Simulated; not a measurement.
# One shape, several levels: triplet AlSiH5

We compute a comparison of 6 runs (U-r2SCAN0/STO-3G, U-wB97X/STO-3G, UBHLYP/STO-3G, UBLYP/STO-3G, UCAM-B3LYP/STO-3G, UPBE0/STO-3G) of triplet AlSiH5. 

Program for the calculation: unnamed code.

58 further runs of the same task are left out: 2 that didn't finish, 56 set aside as unsound or not needed.

### Step 1. The molecule

AlSiH5 has 7 atoms, charge 0, and is taken as a triplet. SMILES of the parent species: `[H][Al]([H])[SiH3]`. The shape comes from GFN2-xTB, which is rough for such elements, and wasn't checked as a minimum. That shape belongs to the parent species and isn't relaxed for this state.

Bond lengths: Al1–Si4 2.421 Å, Al1–H2 1.567 Å, Al1–H3 1.566 Å, Si4–H5 1.482 Å, Si4–H6 1.482 Å, Si4–H7 1.482 Å. Angles: Al1–Si4–H5 114.1°, Al1–Si4–H6 113.8°, Al1–Si4–H7 116.0°, H2–Al1–Si4 125.8°, H3–Al1–Si4 126.2°, H5–Si4–H6 104.0°, H5–Si4–H7 103.8°, H6–Si4–H7 103.8°, H2–Al1–H3 107.9°.

### Step 2. A single-point energy at U-r2SCAN0/STO-3G (run 1)

in.yaml reads:

```yaml
basis:
  gaussian:
    orbitals: STO-3G
crystal:
  periodic: [false, false, false]
  atoms:
    - {symbol: Al, position_ang: [0.688040, 1.201700, 0.003860]}
    - {symbol: H, position_ang: [2.245410, 1.365000, 0.056470]}
    - {symbol: H, position_ang: [0.053380, 2.633190, -0.016580]}
    - {symbol: Si, position_ang: [-0.517390, -0.897790, -0.016750]}
    - {symbol: H, position_ang: [-1.851430, -0.836410, 0.625620]}
    - {symbol: H, position_ang: [0.177610, -1.992690, 0.701130]}
    - {symbol: H, position_ang: [-0.795620, -1.472990, -1.353750]}
magnetization:
  spin_polarized: true
  initial_magnetization: 2
hamiltonian:
  xc: {name: r2SCAN0}
accuracy: high
```

Run with:

```console
$ dft run in.yaml --threads 1 --pin off --max-ram 2610MiB --events-out events.jsonl --progress --plain --runs-dir runs
```

What it wrote:

```text
Warning: RAYON_NUM_THREADS=1 ignored (pool sized by the plan → 1); use --threads N
Functional definition: r2SCAN0
  name "r2SCAN0"
  parameter a = 0.25
  parameter k0 = 0.174
  parameter k1 = 0.065
  parameter a1 = 4.9479
  exchange = (1 - a)*r2scan_x(k0 = k0, k1 = k1, a1 = a1) + a*exact_x
  correlation = r2scan_c
408 factors; integrals over basis functions are off by at most 7.1e-9 eV
mean field evaluation 1: about -14374.6147 eV, gradient 1.3e1 eV
mean field evaluation 2: about -14372.8353 eV, gradient 1.6e1 eV
mean field evaluation 4: about -14376.0158 eV, gradient 1.7e0 eV
mean field evaluation 8: about -14376.0045 eV, gradient 1.4e-1 eV
mean field evaluation 16: about -14376.0048 eV, gradient 1.2e-2 eV
mean field evaluation 32: about -14376.0049 eV, gradient 2.2e-6 eV
mean field evaluation 64: about -14375.9949 eV, gradient 1.1e-1 eV
mean field -14376.00492219 eV, -528.3084364844 hartree, gradient 4.6e-8 eV, S^2 2.002435; 3 other end points of the search recorded, 0 dependent functions left out
reference -14376.00492307 eV, -528.3084365166 hartree; 17, 15 occupied and 6, 8 virtual orbitals, 408 factors
Total energy: -14376.00492307 eV, -528.3084365166 hartree
```

It took 24 s on 1 thread of Arm Neoverse V1, shared host; peak memory 0.27 GiB.

### Step 3. A single-point energy at U-wB97X/STO-3G (run 2)

job.yaml reads:

```yaml
crystal:
  periodic: [false, false, false]
  atoms:
    - symbol: Al
      position_ang: [0.688040, 1.201700, 0.003860]
    - symbol: H
      position_ang: [2.245410, 1.365000, 0.056470]
    - symbol: H
      position_ang: [0.053380, 2.633190, -0.016580]
    - symbol: Si
      position_ang: [-0.517390, -0.897790, -0.016750]
    - symbol: H
      position_ang: [-1.851430, -0.836410, 0.625620]
    - symbol: H
      position_ang: [0.177610, -1.992690, 0.701130]
    - symbol: H
      position_ang: [-0.795620, -1.472990, -1.353750]
basis:
  gaussian:
    orbitals: STO-3G
accuracy: high
magnetization:
  spin_polarized: true
  initial_magnetization: 2
hamiltonian:
  xc: {name: wB97X}
total_charge: 0
```

Run with:

```console
$ dft run job.yaml --threads 1 --pin off --max-ram 2610MiB --events-out events.jsonl --progress --plain --runs-dir runs
```

What it wrote, cut to the lines that bear on the results:

```text
Warning: RAYON_NUM_THREADS=1 ignored (pool sized by the plan → 1); use --threads N
Functional definition: wB97X
  name "wB97X"
[...]
      + exact_x_lr(omega)
[...]
      + integral(e_c_pw_opposite_spin*poly(b97_u_opposite, 1, cos1, cos2, cos3, cos4))
408 factors; integrals over basis functions are off by at most 7.1e-9 eV
178 factors; integrals over basis functions are off by at most 7.7e-10 eV
[...]
mean field -14376.56819643 eV, -528.3291364311 hartree, gradient 1.5e-8 eV, S^2 2.000644; 2 other end points of the search recorded, 0 dependent functions left out
reference -14376.56819446 eV, -528.3291363583 hartree; 17, 15 occupied and 6, 8 virtual orbitals, 408 factors
Total energy: -14376.56819446 eV, -528.3291363583 hartree
```

It took 16 s on 1 thread of Arm Neoverse V1, shared host; peak memory 0.51 GiB.

Runs 3 to 4 aren't shown in full; the table further down has their settings and results.

### Step 4. The energy at UCAM-B3LYP/STO-3G (run 5)

job.yaml reads:

```yaml
crystal:
  periodic: [false, false, false]
  atoms:
    - {symbol: Al, position_ang: [0.688040, 1.201700, 0.003860]}
    - {symbol: H, position_ang: [2.245410, 1.365000, 0.056470]}
    - {symbol: H, position_ang: [0.053380, 2.633190, -0.016580]}
    - {symbol: Si, position_ang: [-0.517390, -0.897790, -0.016750]}
    - {symbol: H, position_ang: [-1.851430, -0.836410, 0.625620]}
    - {symbol: H, position_ang: [0.177610, -1.992690, 0.701130]}
    - {symbol: H, position_ang: [-0.795620, -1.472990, -1.353750]}
basis:
  gaussian:
    orbitals: STO-3G
total_charge: 0
magnetization:
  spin_polarized: true
  initial_magnetization: 2
hamiltonian:
  xc: {name: CAM-B3LYP}
accuracy: high
```

Run with:

```console
$ dft run job.yaml --threads 1 --pin off --max-ram 2610MiB --events-out events.jsonl --progress --plain --runs-dir runs
```

What it wrote, cut to the lines that bear on the results:

```text
Warning: RAYON_NUM_THREADS=1 ignored (pool sized by the plan → 1); use --threads N
Functional definition: CAM-B3LYP
  name "CAM-B3LYP"
[...]
408 factors; integrals over basis functions are off by at most 7.1e-9 eV
185 factors; integrals over basis functions are off by at most 1.6e-9 eV
[...]
mean field -14375.91036080 eV, -528.3049614175 hartree, gradient 7.0e-8 eV, S^2 2.000693; 4 other end points of the search recorded, 0 dependent functions left out
reference -14375.91037618 eV, -528.3049619827 hartree; 17, 15 occupied and 6, 8 virtual orbitals, 408 factors
Total energy: -14375.91037618 eV, -528.3049619827 hartree
```

Wall time 5.7 s (1 thread of Arm Neoverse V1, shared host); peak memory 0.15 GiB.

### Step 5. The energy at UPBE0/STO-3G (run 6)

input.yaml reads:

```yaml
crystal:
  periodic: [false, false, false]
  atoms:
    - symbol: Al
      position_ang: [0.688040, 1.201700, 0.003860]
    - symbol: H
      position_ang: [2.245410, 1.365000, 0.056470]
    - symbol: H
      position_ang: [0.053380, 2.633190, -0.016580]
    - symbol: Si
      position_ang: [-0.517390, -0.897790, -0.016750]
    - symbol: H
      position_ang: [-1.851430, -0.836410, 0.625620]
    - symbol: H
      position_ang: [0.177610, -1.992690, 0.701130]
    - symbol: H
      position_ang: [-0.795620, -1.472990, -1.353750]
basis:
  gaussian:
    orbitals: STO-3G
magnetization:
  spin_polarized: true
  initial_magnetization: 2
hamiltonian:
  xc: pbe0
accuracy: high
```

Run with:

```console
$ dft run input.yaml --threads 1 --pin off --max-ram 2610MiB --events-out events.jsonl --progress --plain --runs-dir runs
```

What it wrote:

```text
Warning: RAYON_NUM_THREADS=1 ignored (pool sized by the plan → 1); use --threads N
Functional definition: PBE0
  name "PBE0"
[... 1 set-up line as earlier in the session ...]
  parameter kappa = 0.804
  parameter beta = 0.06672455060314922
  exchange = (1 - a)*pbe_x(kappa = kappa, mu = beta*pi^2/3) + a*exact_x
  correlation = pbe_c(beta = beta)
408 factors; integrals over basis functions are off by at most 7.1e-9 eV
mean field evaluation 1: about -14369.3094 eV, gradient 1.3e1 eV
mean field evaluation 2: about -14367.3369 eV, gradient 1.8e1 eV
mean field evaluation 4: about -14370.8769 eV, gradient 1.4e0 eV
mean field evaluation 8: about -14370.8477 eV, gradient 4.8e-2 eV
mean field evaluation 16: about -14370.8477 eV, gradient 3.1e-4 eV
mean field evaluation 32: about -14370.7903 eV, gradient 1.9e0 eV
mean field -14370.84772865 eV, -528.1189131174 hartree, gradient 7.7e-8 eV, S^2 2.000771; 3 other end points of the search recorded, 0 dependent functions left out
reference -14370.84773030 eV, -528.1189131782 hartree; 17, 15 occupied and 6, 8 virtual orbitals, 408 factors
Total energy: -14370.84773030 eV, -528.1189131782 hartree
```

Wall time 6 s (1 thread of Arm Neoverse V1, shared host); peak memory 0.15 GiB.

### Step 6. All runs side by side

```
run              level  energy (Eh)   ⟨S²⟩  wall time
  1   U-r2SCAN0/STO-3G  -528.308437  2.002       24 s
  2     U-wB97X/STO-3G  -528.329136  2.001       16 s
  3      UBHLYP/STO-3G  -528.343511  2.014      6.3 s
  4       UBLYP/STO-3G  -528.294334  2.001      7.8 s
  5  UCAM-B3LYP/STO-3G  -528.304962  2.001      5.7 s
  6       UPBE0/STO-3G  -528.118913  2.001        6 s
```

### Step 7. Outcome

| quantity | value |
| --- | --- |
| run 6: total energy | -528.11891 Eh |
| run 6: ⟨S²⟩ | 2.001 |

In words: Totals of different functionals can't be ranked against each other. In runs 1, 2, 3, 4, 5, 6 the basis is minimal, so the values are rough. All runs together took 66 s, the longest 24 s.
